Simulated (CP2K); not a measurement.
# One shape, several levels: PF3 (phosphorus trifluoride)

We compute a comparison of 4 runs (HF/3-21G, AM1, PM3, GFN2-xTB) of PF3 (phosphorus trifluoride). 

The calculation is run with CP2K 2026.2.

**1. The molecule**

PF3: 4 atoms, total charge 0, spin state singlet. As SMILES, `FP(F)F`. The P2–F4 distance was set to 2.357 Å, away from the relaxed value. At this shape the atoms don't form one bonded unit as the SMILES string has it.

Bond lengths: F1–P2 1.572 Å, P2–F3 1.572 Å. Angles: F1–P2–F3 97.6°. A long bond or contact: P2–F4 2.357 Å.

**2. The energy at HF/3-21G (run 1)**

The input, mol.inp:

```
&global
  project mol
  run_type ENERGY
  print_level MEDIUM
&end global

&force_eval
  method QUICKSTEP
  &dft
    basis_set_file_name ./3_21g.basis
    potential_file_name POTENTIAL
    &qs
      method GAPW
      eps_default 1.0E-10
    &end qs
    &mgrid
      cutoff 280
      rel_cutoff 50
      ngrids 4
    &end mgrid
    &poisson
      periodic NONE
      poisson_solver WAVELET
    &end poisson
    ! self-consistent field
    &scf
      scf_guess ATOMIC
      eps_scf 1.0E-07
      max_scf 80
      added_mos 10
      &diagonalization
        algorithm STANDARD
      &end diagonalization
      &mixing
        method DIRECT_P_MIXING
        alpha 0.4
      &end mixing
    &end scf
    ! exchange and correlation
    &xc
      &xc_functional NONE
      &end xc_functional
      &hf
        fraction 1
        &screening
          eps_schwarz 1.0E-10
        &end screening
        &memory
          max_memory 1050
        &end memory
      &end hf
    &end xc
    &print
      &moments
        periodic F
        reference COM
        max_moment 1
      &end moments
      &mo ON
        energies T
        occupation_numbers T
        ndigits 6
        &each
          qs_scf 0
        &end each
        add_last NUMERIC
      &end mo
      &lowdin ON
      &end lowdin
      &hirshfeld OFF
      &end hirshfeld
    &end print
  &end dft
  &subsys
    &cell
      abc 12.2 12.2 12.2
      periodic NONE
    &end cell
    &coord
      F      0.423128    -1.028519     1.435680
      P     -0.708772    -0.050719     0.953480
      F     -1.473172    -1.061819     0.024280
      F      0.525000     1.045200    -0.730000
    &end coord
    &topology
      &center_coordinates
      &end center_coordinates
    &end topology
    &kind F
      basis_set 3-21G
      potential ALL
      lebedev_grid 194
      radial_grid 100
    &end kind
    &kind P
      basis_set 3-21G
      potential ALL
      lebedev_grid 194
      radial_grid 100
    &end kind
  &end subsys
&end force_eval
```

Started as:

```sh
OMP_NUM_THREADS=1 cp2k.psmp mol.inp > mol.out
```

Standard output:

```text
CP2K| version string:                                       CP2K version 2026.2
[...]
 GLOBAL| Method name                                                        CP2K
[...]
 GLOBAL| Run type                                                         ENERGY
[...]
 DFT| Spin restricted Kohn-Sham (RKS) calculation                            RKS
 DFT| Multiplicity                                                             1
[...]
 DFT| Charge                                                                   0
[...]
 QS| Method:                                                                GAPW
[...]
 QS| Density cutoff [a.u.]:                                                140.0
[...]
 QS| Relative density cutoff [a.u.]:                                        25.0
[...]
                             - Atoms:                                          4
[...]
                             - Spherical basis functions:                     40
[...]
 Number of electrons:                                                         42
[...]
     1 P_Mix/Diag. 0.40E+00    1.2     0.31317421      -635.4737117005 -6.35E+02
[...]
    19 DIIS/Diag.  0.12E-06    0.6     0.00000004      -635.6413474652 -1.14E-13
  *** SCF run converged in    19 steps ***
[...]
  Overlap energy of the core charge distribution:               0.00000006729461
  Self energy of the core charge distribution:               -461.29790893607498
  Core Hamiltonian energy:                                   -204.89710722510728
  Hartree energy:                                              66.92853742146667
  Exchange-correlation energy:                                  0.00000000000000
  Hartree-Fock Exchange energy:                               -52.83113383441687
[...]
 ENERGY| Total FORCE_EVAL ( QS ) energy [hartree]           -635.641347465230069
[...]
```

Run time: 14 s. Hardware: 1 thread of Arm Neoverse V2, shared host; peak memory 0.72 GiB.

**3. A single-point energy at AM1 (run 2)**

The input, mol.inp:

```
&global
 project_name mol
 run_type ENERGY
 print_level MEDIUM
&end

&force_eval
 method QS
 &dft
  charge 0
  multiplicity 1
  ! Quickstep
  &qs
   method AM1
   eps_default 1.0E-10
   &se
    &coulomb
     cutoff [angstrom] 50
     rc_range [angstrom] 0
    &end
    &exchange
     cutoff [angstrom] 50
     rc_range [angstrom] 0
    &end
   &end
  &end
  &poisson
   periodic NONE
   poisson_solver ANALYTIC
  &end
  ! SCF settings
  &scf
   scf_guess ATOMIC
   eps_scf 1.0E-07
   max_scf 50
   &ot ON
    minimizer CG
    preconditioner FULL_ALL
   &end
   &outer_scf
    eps_scf 1.0E-07
    max_scf 8
   &end
  &end
  &print
   &moments
    periodic F
    reference COM
    max_moment 1
   &end
   &mo_cubes
    nlumo 3
    nhomo -1
    write_cube F
   &end
   &hirshfeld OFF
   &end
  &end
 &end
 &subsys
  ! vacuum box
  &cell
   abc [angstrom] 18 18.1 18.2
   periodic NONE
  &end
  &coord
   F      0.423128    -1.028519     1.435680
   P     -0.708772    -0.050719     0.953480
   F     -1.473172    -1.061819     0.024280
   F      0.525000     1.045200    -0.730000
  &end
  &topology
   &center_coordinates
   &end
  &end
 &end
&end
```

Started as:

```sh
OMP_NUM_THREADS=1 cp2k.psmp -i mol.inp > mol.out 2>&1
```

Standard output:

```text
CP2K| version string:                                       CP2K version 2026.2
[...]
 GLOBAL| Method name                                                        CP2K
[...]
 GLOBAL| Run type                                                         ENERGY
[...]
                             - Atoms:                                          4
[...]
                             - Spherical basis functions:                     16
[...]
 Number of electrons:                                                         26
[...]
     1 OT CG       0.15E+00    0.0     0.33042129       -55.5766870852 -5.56E+01
[...]
    39 OT CG       0.15E+00    0.0     0.00000008       -58.1335910898 -3.77E-13
  *** SCF run converged in    39 steps ***
  Core-core repulsion energy [eV]:                           1475.14106693077065
  Core Hamiltonian energy [eV]:                             -2680.08246832274381
  Two-electron integral energy [eV]:                         -753.90812142695677
  Electronic energy [eV]:                                   -3057.03652903622242
  Total energy [eV]:                                        -1581.89546210545177
  Atomic reference energy [eV]:                              1577.04305319027662
  Heat of formation [kcal/mol]:                              -111.89921675407997
[...]
 SE_DIPOLE| Moment [Debye]          2.32844798       1.16208137      -3.15624984
 SE_DIPOLE| Derivative [a.u.]       0.00000000       0.00000000       0.00000000
 *** WARNING in qs_scf_post_se.F:140 :: Printing of MO cube files not ***
 *** implemented for Semi-Empirical method.                           ***
 ENERGY| Total FORCE_EVAL ( QS ) energy [hartree]            -58.133591089830247
[...]
```

Wall time 0.48 s (1 thread of Arm Neoverse V2, shared host).

Run 3 isn't shown in full; the table further down has it.

**4. The energy at GFN2-xTB (run 4)**

The input, run.inp:

```
&FORCE_EVAL
    METHOD Quickstep
    &DFT
        &QS
            METHOD XTB
            EPS_DEFAULT 1.0E-10
            &XTB
                GFN_TYPE TBLITE
                &TBLITE
                    METHOD GFN2
                &END TBLITE
                CHECK_ATOMIC_CHARGES F
            &END XTB
        &END QS
        &POISSON
            PERIODIC NONE
            POISSON_SOLVER ANALYTIC
        &END POISSON
        &SCF
            SCF_GUESS ATOMIC
            EPS_SCF 1.0E-07
            MAX_SCF 150
            ADDED_MOS 8
            &DIAGONALIZATION
                ALGORITHM STANDARD
            &END DIAGONALIZATION
            &MIXING
                METHOD DIRECT_P_MIXING
                ALPHA 0.4
            &END MIXING
        &END SCF
        &PRINT
            &MOMENTS
                PERIODIC F
                REFERENCE COM
                MAX_MOMENT 1
            &END MOMENTS
            &MO ON
                ENERGIES T
                OCCUPATION_NUMBERS T
                NDIGITS 6
                &EACH
                    QS_SCF 0
                &END EACH
                ADD_LAST NUMERIC
            &END MO
            &HIRSHFELD OFF
            &END HIRSHFELD
        &END PRINT
    &END DFT
    &SUBSYS
        &CELL
            ABC 10 10.1 10.2
            PERIODIC NONE
        &END CELL
        &COORD
            UNIT bohr
            F      0.7995960    -1.9436192     2.7130420
            P     -1.3393850    -0.0958450     1.8018161
            F     -2.7838916    -2.0065471     0.0458826
            F      0.9921062     1.9751417    -1.3795001
        &END COORD
        &TOPOLOGY
            &CENTER_COORDINATES
            &END CENTER_COORDINATES
        &END TOPOLOGY
    &END SUBSYS
&END FORCE_EVAL
&GLOBAL
    PROJECT run
    RUN_TYPE ENERGY
    PRINT_LEVEL MEDIUM
&END GLOBAL
```

Started as:

```sh
OMP_NUM_THREADS=1 cp2k.psmp run.inp > run.out
```

Standard output:

```text
CP2K| version string:                                       CP2K version 2026.2
[...]
 GLOBAL| Method name                                                        CP2K
[...]
 GLOBAL| Run type                                                         ENERGY
[...]
                             - Atoms:                                          4
[...]
                             - Spherical basis functions:                     21
[...]
 Number of electrons:                                                         26
[...]
  *** SCF run converged in    21 steps ***
[...]
  Fermi energy:                                                -0.39752126617505
[...]
 TB_DIPOLE| Moment [Debye]         -2.53582890      -0.84266248       3.42739941
 TB_DIPOLE| Derivative [a.u.]       0.00000000       0.00000000       0.00000000
[...]
 ENERGY| Total FORCE_EVAL ( QS ) energy [hartree]            -16.759834517885785
[...]
```

It took 0.22 s on 1 thread of Arm Neoverse V2, shared host.

**5. All runs side by side**

```csv
run,level,scheme,SCF iteration cap,solver,energy (Eh),dipole moment (D),wall time
1,HF/3-21G,GAPW,80,DIAG,-635.641347,4.62,14 s
2,AM1,–,50,OT,-58.133591,4.09,0.48 s
3,PM3,–,50,OT,-53.051597,5.23,0.46 s
4,GFN2-xTB,–,150,DIAG,-16.759835,4.35,0.22 s
```

**6. Summary of results**

| quantity | value |
| --- | --- |
| run 4: total energy | -16.75983 Eh |
| run 4: dipole moment (from atomic charges alone) | 4.35 D |
| run 4: HOMO energy | -11.84 eV |
| run 4: LUMO energy | -9.92 eV |
| run 4: HOMO–LUMO gap | 1.92 eV |

In words: The dipole moment runs from 4.09 D (AM1) to 5.23 D (PM3). All runs together took 15 s, the longest 14 s.
